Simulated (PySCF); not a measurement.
# [CF3]− (SMILES F[C-](F)F) at CCSDT(Q)/STO-3G

What is the energy change on altering one bond length of [CF3]− at CCSDT(Q)/STO-3G? The job is set up through a Python script.

The results are computed with PySCF 2.14.0.

8 further runs of the same task are left out: 8 set aside as unsound or not needed.

## Step 1: Starting point

[CF3]− has 4 atoms, charge -1, and is taken as a singlet. As SMILES, `F[C-](F)F`. Geometry: relaxed at PBE0-D4/def2-TZVPD.

Bond lengths: F1–C2 1.420 Å, C2–F3 1.420 Å, C2–F4 1.420 Å. Angles: F1–C2–F3 100.0°, F1–C2–F4 100.0°, F3–C2–F4 100.0°.

## Step 2: The energy at CCSDT(Q)/STO-3G

File calc.py:

```python
# F[C-](F)F
from pyscf import gto, cc

molecule = gto.M(
    atom='''
F   -1.222100   0.038800   0.331900
C   -0.066700  -0.100500  -0.481500
F    0.670200  -1.034400   0.293700
F    0.618700   1.096100  -0.144200
''',
    basis='sto-3g',
    max_memory=1860,
    verbose=3,
    charge=-1,
)

mf = molecule.RHF()
mf.conv_tol = 1e-10
mf.kernel()
if not mf.converged:
    mf = mf.newton().run(mf.mo_coeff, mf.mo_occ)

mycc = cc.CCSDT(mf, frozen=4)
mycc.kernel()
e_bracket, e_q = mycc.ccsdt_q()
energy = mycc.e_tot + e_q
print('Final energy', energy)
```

Run with:

```
$ OMP_NUM_THREADS=1 python calc.py
```

What it wrote:

```text
converged SCF energy = -331.316349577863
_make_eris_incore_RCCSDT

WARN: A large `blksize` is being used, which may cause large memory consumption
      for storing contraction intermediates. If memory is sufficient, consider using
      `pyscf.cc.rccsdt_highm.RCCSDT` instead.

RCCSDT converged
E(RCCSDT) = -331.4170895174881   E_corr = -0.1007399396250521
E_corr(same-spin) = -0.010603504381492
E_corr(oppo-spin) = -0.0901364352435601
_make_eris_incore_RCCSDT
Final energy -331.41712632714075
```

It took 6 s on 1 thread of Arm Neoverse V2, shared host; peak memory 0.12 GiB.

## Step 3: The distorted shape, same level

File input.py:

```python
from pyscf import gto, cc

mol = gto.M(
    atom=[
    ('F', (-2.146396, 0.150237, 0.982603)),
    ('C', (-0.066700, -0.100500, -0.481500)),
    ('F', (0.670200, -1.034400, 0.293700)),
    ('F', (0.618700, 1.096100, -0.144200)),
],
    charge=-1,
    max_memory=1860,
    basis='sto-3g',
    verbose=4,
    spin=0,
)

calc0 = mol.RHF()
calc0.conv_tol = 1e-10
calc0.kernel()
if not calc0.converged:
    calc0 = calc0.newton().run(calc0.mo_coeff, calc0.mo_occ)

mycc = cc.CCSDT(calc0, frozen=4)
mycc.kernel()
e_bracket, e_q = mycc.ccsdt_q()
e_tot = mycc.e_tot + e_q
print('E = %.10f Eh' % e_tot)
```

Run with:

```
$ OMP_NUM_THREADS=1 python input.py
```

What it wrote:

```text
PySCF version 2.14.0

[INPUT] num. atoms = 4
[INPUT] num. electrons = 34
[INPUT] charge = -1
[INPUT] spin (= nelec alpha-beta = 2S) = 0
[INPUT] symmetry False subgroup None
[INPUT] Mole.unit = angstrom
[INPUT] Symbol           X                Y                Z      unit          X                Y                Z       unit  Magmom
[INPUT]  1 F     -2.146396000000   0.150237000000   0.982603000000 AA   -4.056100594862   0.283906783776   1.856850559176 Bohr   0.0
[INPUT]  2 C     -0.066700000000  -0.100500000000  -0.481500000000 AA   -0.126044732508  -0.189917475519  -0.909903128978 Bohr   0.0
[INPUT]  3 F      0.670200000000  -1.034400000000   0.293700000000 AA    1.266494448684  -1.954732703250   0.555012562785 Bohr   0.0
[INPUT]  4 F      0.618700000000   1.096100000000  -0.144200000000 AA    1.169173553268   2.071328805136  -0.272498507162 Bohr   0.0

nuclear repulsion = 98.5057548923708
number of shells = 12
number of NR pGTOs = 60
number of NR cGTOs = 20
basis = sto-3g
ecp = {}

******** <class 'pyscf.scf.hf.RHF'> ********
method = RHF
initial guess = minao
damping factor = 0
level_shift factor = 0
DIIS = <class 'pyscf.scf.diis.CDIIS'>
diis_start_cycle = 1
diis_space = 8
diis_damp = 0
SCF conv_tol = 1e-10
SCF conv_tol_grad = None
SCF max_cycles = 50
direct_scf = True
direct_scf_tol = 1e-13
Set gradient conv threshold to 1e-05
Initial guess from minao.
init E= -330.623087444924
  HOMO = -0.307767647843829  LUMO = 0.0389523847531477  gap/eV = 9.43473
cycle= 1 E= -330.893760748895  delta_E= -0.271  |g|= 0.54  |ddm|= 2.21
  HOMO = 0.332062492879233  LUMO = 0.378153346099717  gap/eV = 1.25420
cycle= 2 E= -330.833890774736  delta_E= 0.0599  |g|= 0.659  |ddm|= 2.34
  HOMO = 0.165224700599645  LUMO = 0.441002879549151  gap/eV = 7.50431
cycle= 3 E= -331.077094898758  delta_E= -0.243  |g|= 0.0935  |ddm|= 1.51
  HOMO = 0.202026836129007  LUMO = 0.477665772322554  gap/eV = 7.50052
cycle= 4 E= -331.087653872232  delta_E= -0.0106  |g|= 0.0287  |ddm|= 0.325
  HOMO = 0.163023856789819  LUMO = 0.494594729486945  gap/eV = 9.02250
cycle= 5 E= -331.088738034844  delta_E= -0.00108  |g|= 0.00994  |ddm|= 0.115
  HOMO = 0.17866941573405  LUMO = 0.486684005154969  gap/eV = 8.38150
cycle= 6 E= -331.088866825627  delta_E= -0.000129  |g|= 0.00326  |ddm|= 0.0404
  HOMO = 0.174261931301139  LUMO = 0.48907343968048  gap/eV = 8.56646
cycle= 7 E= -331.088884395229  delta_E= -1.76e-05  |g|= 0.00105  |ddm|= 0.0156
  HOMO = 0.173803143368437  LUMO = 0.489070926332766  gap/eV = 8.57887
cycle= 8 E= -331.088885973009  delta_E= -1.58e-06  |g|= 0.000234  |ddm|= 0.00503
  HOMO = 0.173947346847813  LUMO = 0.48896897016433  gap/eV = 8.57217
cycle= 9 E= -331.088886047105  delta_E= -7.41e-08  |g|= 6.06e-05  |ddm|= 0.000926
  HOMO = 0.173953972372446  LUMO = 0.488961658692306  gap/eV = 8.57180
cycle= 10 E= -331.088886054805  delta_E= -7.7e-09  |g|= 2.97e-05  |ddm|= 0.000294
  HOMO = 0.173947336245339  LUMO = 0.488963746531465  gap/eV = 8.57203
cycle= 11 E= -331.088886058216  delta_E= -3.41e-09  |g|= 1.61e-05  |ddm|= 0.000231
  HOMO = 0.173953165676312  LUMO = 0.488961252995895  gap/eV = 8.57181
cycle= 12 E= -331.088886059624  delta_E= -1.41e-09  |g|= 3.04e-06  |ddm|= 0.000238
  HOMO = 0.173953493744502  LUMO = 0.488961321693717  gap/eV = 8.57180
cycle= 13 E= -331.088886059652  delta_E= -2.8e-11  |g|= 3.54e-07  |ddm|= 3.53e-05
  HOMO = 0.173953582332338  LUMO = 0.488961328903067  gap/eV = 8.57180
Extra cycle  E= -331.088886059652  delta_E= -3.98e-13  |g|= 1.61e-07  |ddm|= 7.53e-07
converged SCF energy = -331.088886059652

******** <class 'pyscf.cc.rccsdt.RCCSDT'> ********
RCCSDT nocc = 13, nmo = 16
Allocating only the i<=j<=k part of the T3 amplitude in memory
frozen orbitals 4
max_cycle = 50
conv_tol = 1e-07
conv_tol_normt = 1e-06
diis with the T3 amplitude
diis_space = 6
diis_start_cycle = 0
diis_start_energy_diff = 1e+09
einsum_backend: numpy
_make_eris_incore_RCCSDT
blksize  8    blksize_oovv  4    blksize_oooo  4    blksize_vvvv  1

WARN: A large `blksize` is being used, which may cause large memory consumption
      for storing contraction intermediates. If memory is sufficient, consider using
      `pyscf.cc.rccsdt_highm.RCCSDT` instead.

Approximate memory usage estimate
    T3 memory                96.0 KB
    R3 memory                96.0 KB
    Symmetrized T3 memory    38.4 KB
    ERIs memory               512 KB
    T1-ERIs memory            512 KB
    Intermediates memory      512 KB
    Block workspace          57.4 KB
    T3 einsum buffer         57.4 KB
Init t2, MP2 energy = -331.225019552401  E_corr(MP2) -0.136133492748
Init E_corr(RCCSDT) = -0.136133492748142
cycle =  1  E_corr(RCCSDT) = -0.121075831083  dE =  1.505766166467e-02  norm(d tamps) = 2.59387385e-01
cycle =  2  E_corr(RCCSDT) = -0.196241394848  dE = -7.516556376454e-02  norm(d tamps) = 3.26156265e-01
cycle =  3  E_corr(RCCSDT) = -0.166504524656  dE =  2.973687019151e-02  norm(d tamps) = 3.81444819e-01
cycle =  4  E_corr(RCCSDT) = -0.185485403066  dE = -1.898087840949e-02  norm(d tamps) = 9.72150722e-02
cycle =  5  E_corr(RCCSDT) = -0.195549717850  dE = -1.006431478352e-02  norm(d tamps) = 5.50190691e-02
cycle =  6  E_corr(RCCSDT) = -0.193547157135  dE =  2.002560714215e-03  norm(d tamps) = 2.87541177e-02
cycle =  7  E_corr(RCCSDT) = -0.190485208311  dE =  3.061948824255e-03  norm(d tamps) = 7.07538596e-03
cycle =  8  E_corr(RCCSDT) = -0.192314170301  dE = -1.828961990186e-03  norm(d tamps) = 9.35436300e-03
cycle =  9  E_corr(RCCSDT) = -0.192120063017  dE =  1.941072842600e-04  norm(d tamps) = 3.99752003e-03
cycle = 10  E_corr(RCCSDT) = -0.192158524696  dE = -3.846167944918e-05  norm(d tamps) = 2.65215496e-03
cycle = 11  E_corr(RCCSDT) = -0.192204451851  dE = -4.592715507748e-05  norm(d tamps) = 1.30773107e-03
cycle = 12  E_corr(RCCSDT) = -0.192167047494  dE =  3.740435707394e-05  norm(d tamps) = 1.03071031e-03
cycle = 13  E_corr(RCCSDT) = -0.192160168677  dE =  6.878817315203e-06  norm(d tamps) = 8.97942733e-04
cycle = 14  E_corr(RCCSDT) = -0.192189095789  dE = -2.892711191652e-05  norm(d tamps) = 7.38207282e-04
cycle = 15  E_corr(RCCSDT) = -0.192180460067  dE =  8.635722215045e-06  norm(d tamps) = 6.25969188e-04
cycle = 16  E_corr(RCCSDT) = -0.192191829092  dE = -1.136902547441e-05  norm(d tamps) = 5.67845394e-04
cycle = 17  E_corr(RCCSDT) = -0.192235288320  dE = -4.345922726073e-05  norm(d tamps) = 5.21545653e-04
cycle = 18  E_corr(RCCSDT) = -0.192216039813  dE =  1.924850647564e-05  norm(d tamps) = 4.26390239e-04
cycle = 19  E_corr(RCCSDT) = -0.192217075157  dE = -1.035344235012e-06  norm(d tamps) = 3.47529901e-04
cycle = 20  E_corr(RCCSDT) = -0.192218120175  dE = -1.045017695572e-06  norm(d tamps) = 2.71064515e-04
cycle = 21  E_corr(RCCSDT) = -0.192219181023  dE = -1.060848256823e-06  norm(d tamps) = 2.19955183e-04
cycle = 22  E_corr(RCCSDT) = -0.192207705454  dE =  1.147556896128e-05  norm(d tamps) = 1.40547127e-04
cycle = 23  E_corr(RCCSDT) = -0.192207483786  dE =  2.216685119905e-07  norm(d tamps) = 1.09107424e-04
cycle = 24  E_corr(RCCSDT) = -0.192205137505  dE =  2.346280754517e-06  norm(d tamps) = 6.47786986e-05
cycle = 25  E_corr(RCCSDT) = -0.192201620868  dE =  3.516636709472e-06  norm(d tamps) = 4.65061800e-05
cycle = 26  E_corr(RCCSDT) = -0.192202483870  dE = -8.630018193678e-07  norm(d tamps) = 4.54850088e-05
cycle = 27  E_corr(RCCSDT) = -0.192201342777  dE =  1.141093076612e-06  norm(d tamps) = 3.45082650e-05
cycle = 28  E_corr(RCCSDT) = -0.192201043422  dE =  2.993548032515e-07  norm(d tamps) = 2.50966856e-05
cycle = 29  E_corr(RCCSDT) = -0.192200872592  dE =  1.708305929216e-07  norm(d tamps) = 2.18263963e-05
cycle = 30  E_corr(RCCSDT) = -0.192201058064  dE = -1.854720649563e-07  norm(d tamps) = 1.80309142e-05
cycle = 31  E_corr(RCCSDT) = -0.192200834101  dE =  2.239628107970e-07  norm(d tamps) = 1.65810904e-05
cycle = 32  E_corr(RCCSDT) = -0.192201130138  dE = -2.960369815119e-07  norm(d tamps) = 1.42170690e-05
cycle = 33  E_corr(RCCSDT) = -0.192201735771  dE = -6.056327435389e-07  norm(d tamps) = 1.03797195e-05
cycle = 34  E_corr(RCCSDT) = -0.192201255948  dE =  4.798226704017e-07  norm(d tamps) = 1.14948713e-05
cycle = 35  E_corr(RCCSDT) = -0.192201228011  dE =  2.793727144068e-08  norm(d tamps) = 6.98508622e-06
cycle = 36  E_corr(RCCSDT) = -0.192201288751  dE = -6.074018207847e-08  norm(d tamps) = 4.70156176e-06
cycle = 37  E_corr(RCCSDT) = -0.192201371541  dE = -8.279031021852e-08  norm(d tamps) = 3.61075635e-06
cycle = 38  E_corr(RCCSDT) = -0.192201281972  dE =  8.956957606165e-08  norm(d tamps) = 2.41510146e-06
cycle = 39  E_corr(RCCSDT) = -0.192201245278  dE =  3.669349754598e-08  norm(d tamps) = 1.48986641e-06
cycle = 40  E_corr(RCCSDT) = -0.192201301544  dE = -5.626619203891e-08  norm(d tamps) = 1.19763357e-06
cycle = 41  E_corr(RCCSDT) = -0.192201245283  dE =  5.626108431911e-08  norm(d tamps) = 1.03804625e-06
cycle = 42  E_corr(RCCSDT) = -0.192201230270  dE =  1.501304439100e-08  norm(d tamps) = 9.77904005e-07
RCCSDT converged
E(RCCSDT) = -331.2810872899226   E_corr = -0.1922012302701807
E_corr(same-spin) = -0.0143495524838261
E_corr(oppo-spin) = -0.177851677786355
_make_eris_incore_RCCSDT
[Q] correction =  2.059027979679e-03    (Q) correction =  1.104007910475e-03
E = -331.2799832820 Eh
```

Run time: 8.4 s. Hardware: 1 thread of Arm Neoverse V2, shared host; peak memory 0.12 GiB.

## Step 4: Outcome

At CCSDT(Q)/STO-3G, 4 core orbitals frozen:

| quantity | value |
| --- | --- |
| first shape: total energy | -331.41713 Eh |
| first shape: HOMO energy (Hartree–Fock orbitals) | 2.70 eV |
| first shape: LUMO energy (Hartree–Fock orbitals) | 25.45 eV |
| first shape: HOMO–LUMO gap (to an unbound level, set by the basis) | 22.74 eV |
| first shape: correlation energy (4 core orbitals frozen) | -100.8 mEh |
| first shape: T1 diagnostic | 0.008 |
| distorted shape: total energy | -331.27998 Eh |
| distorted shape: HOMO energy (Hartree–Fock orbitals) | 4.73 eV |
| distorted shape: LUMO energy (Hartree–Fock orbitals) | 13.31 eV |
| distorted shape: HOMO–LUMO gap (to an unbound level, set by the basis) | 8.57 eV |
| distorted shape: correlation energy (4 core orbitals frozen) | -191.1 mEh |
| distorted shape: T1 diagnostic | 0.073 |
| energy change with the F1–C2 bond stretched from 1.420 to 2.556 Å | 3.732 eV |

With the F1–C2 bond stretched from 1.420 to 2.556 Å the energy rises by 3.73 eV (86 kcal/mol). The first shape isn't relaxed at this level, so the change isn't measured from a minimum. The minimal basis adds a large error of its own. Mulliken charges (first shape) of the mean-field density run from -0.33 on F3 to -0.02 on C2; they depend strongly on the basis. The HOMO (first shape) lies at positive energy, 2.70 eV: the electron is unbound at this level or held by a compact basis; values depend on the basis. The T1 diagnostic (distorted shape) of 0.073 is above the customary mark for such species, so a single reference may not serve. Mulliken charges (distorted shape) of the mean-field density run from -0.60 on F1 to +0.08 on C2. The HOMO (distorted shape) lies at positive energy, 4.73 eV: the electron is unbound at this level or held by a compact basis; values depend on the basis.
